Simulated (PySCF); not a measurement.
# H2NO (SMILES N[O]): ROCCSD(T)/STO-3G

What is the energy change on altering one bond length of H2NO at ROCCSD(T)/STO-3G? Input form: a Python script.

The results are computed with PySCF 2.14.0.

12 further runs of the same task are left out: 3 that didn't finish, 9 set aside as unsound or not needed.

### Step 1. The structure to begin with

The species is H2NO (4 atoms), meant as a doublet with charge 0. As SMILES, `N[O]`. Geometry: relaxed at GFN2-xTB.

Bond lengths: N1–O2 1.277 Å, N1–H3 1.017 Å, N1–H4 1.017 Å. Angles: O2–N1–H3 118.4°, O2–N1–H4 118.4°, H3–N1–H4 119.4°.

### Step 2. A single-point energy at ROCCSD(T)/STO-3G

job.py reads:

```python
from pyscf import gto, cc

molecule = gto.M(
    atom='''
N       -0.015110       0.041110      -0.107550
O        0.804330       0.357230       0.819800
H       -0.968410       0.390510      -0.050090
H        0.179190      -0.788850      -0.662160
''',
    basis='sto-3g',
    max_memory=1860,
    spin=1,
    verbose=3,
)

mf = molecule.ROHF()
mf.conv_tol = 1e-10
mf.kernel()
if not mf.converged:
    mf = mf.newton().run(mf.mo_coeff, mf.mo_occ)

mycc = cc.CCSD(mf, frozen=2)
mycc.kernel()
e_t = mycc.ccsd_t()
e_tot = mycc.e_tot + e_t
print(f'total energy: {e_tot:.8f} hartree')
```

Launch:

```sh
$ OMP_NUM_THREADS=1 python job.py
```

The log of the run:

```text
converged SCF energy = -128.673503724919

WARN: RCCSD method does not support ROHF method. ROHF object is converted to UHF object and UCCSD method is called.

E(UCCSD) = -128.761880496991  E_corr = -0.08837677207160674
UCCSD(T) correction = -0.00100741181889165
total energy: -128.76288791 hartree
```

It took 0.91 s on 1 thread of Arm Neoverse V1, shared host; peak memory 0.12 GiB.

### Step 3. The distorted shape at the same level

run.py reads:

```python
from pyscf import gto, cc

mol = gto.M(
    atom='''
N     -0.689450     2.900728     1.683221
O      0.859068     3.498108     3.435658
H     -2.490925     3.560998     1.791804
H      0.338620    -1.490710    -1.251301
''',
    basis='sto-3g',
    verbose=4,
    spin=1,
    max_memory=1860,
    unit='bohr',
    charge=0,
)

mf = mol.ROHF()
mf.conv_tol = 1e-10
mf.kernel()
if not mf.converged:
    mf = mf.newton().run(mf.mo_coeff, mf.mo_occ)

mycc = cc.CCSD(mf, frozen=2)
mycc.kernel()
e_t = mycc.ccsd_t()
etot = mycc.e_tot + e_t
print('E(%s) = %.9f' % ('CCSD(T)', etot))
```

Launch:

```sh
$ OMP_NUM_THREADS=1 python run.py
```

The log of the run:

```text
PySCF version 2.14.0

[INPUT] num. atoms = 4
[INPUT] num. electrons = 17
[INPUT] charge = 0
[INPUT] spin (= nelec alpha-beta = 2S) = 1
[INPUT] symmetry False subgroup None
[INPUT] Mole.unit = bohr
[INPUT] Symbol           X                Y                Z      unit          X                Y                Z       unit  Magmom
[INPUT]  1 N     -0.364841228069   1.534999152678   0.890722194142 AA   -0.689450000000   2.900728000000   1.683221000000 Bohr   0.0
[INPUT]  2 O      0.454599208231   1.851119034937   1.818071918115 AA    0.859068000000   3.498108000000   3.435658000000 Bohr   0.0
[INPUT]  3 H     -1.318140744111   1.884398989732   0.948181843235 AA   -2.490925000000   3.560998000000   1.791804000000 Bohr   0.0
[INPUT]  4 H      0.179189987162  -0.788849760091  -0.662159973201 AA    0.338620000000  -1.490710000000  -1.251301000000 Bohr   0.0

nuclear repulsion = 31.6064277771203
number of shells = 8
number of NR pGTOs = 36
number of NR cGTOs = 12
basis = sto-3g
ecp = {}

[... 51 lines left out ...]
converged SCF energy = -128.514072500156
[... 1 line left out ...]
WARN: RCCSD method does not support ROHF method. ROHF object is converted to UHF object and UCCSD method is called.
[... 12 lines left out ...]
Init t2, MP2 energy = -0.134885339849248
[... 23 lines left out ...]
UCCSD converged
[... 2 lines left out ...]
E(CCSD(T)) = -128.673511479
```

Wall time 1.1 s (1 thread of Arm Neoverse V1, shared host); peak memory 0.12 GiB.

### Step 4. Outcome

Level: ROCCSD(T)/STO-3G, 2 core orbitals frozen.

| quantity | value |
| --- | --- |
| first shape: total energy | -128.76289 Eh |
| first shape: dipole moment (Hartree–Fock density) | 1.82 D |
| first shape: correlation energy (2 core orbitals frozen) | -89.4 mEh |
| first shape: (T) correction | -1.01 mEh |
| first shape: ⟨S²⟩ of the reference determinant | 0.750 |
| first shape: T1 diagnostic | 0.022 |
| distorted shape: total energy | -128.67351 Eh |
| distorted shape: dipole moment (Hartree–Fock density) | 1.65 D |
| distorted shape: correlation energy (2 core orbitals frozen) | -159.4 mEh |
| distorted shape: (T) correction | -1.71 mEh |
| distorted shape: ⟨S²⟩ of the reference determinant | 0.750 |
| distorted shape: T1 diagnostic | 0.010 |
| energy change with the N1–H4 bond stretched from 1.017 to 2.847 Å | 2.432 eV |

What this shows: With the N1–H4 bond stretched from 1.017 to 2.847 Å the energy rises by 2.43 eV (235 kJ/mol). The first shape isn't relaxed at this level, so the change isn't measured from a minimum. The minimal basis adds a large error of its own. Mulliken charges (first shape) of the mean-field density run from -0.31 on N1 to +0.19 on H3. The triples (first shape) make up 1.1 % of the correlation energy. Mulliken charges (distorted shape) of the mean-field density run from -0.11 on N1 to +0.17 on H3; they depend strongly on the basis. The triples (distorted shape) make up 1.1 % of the correlation energy.
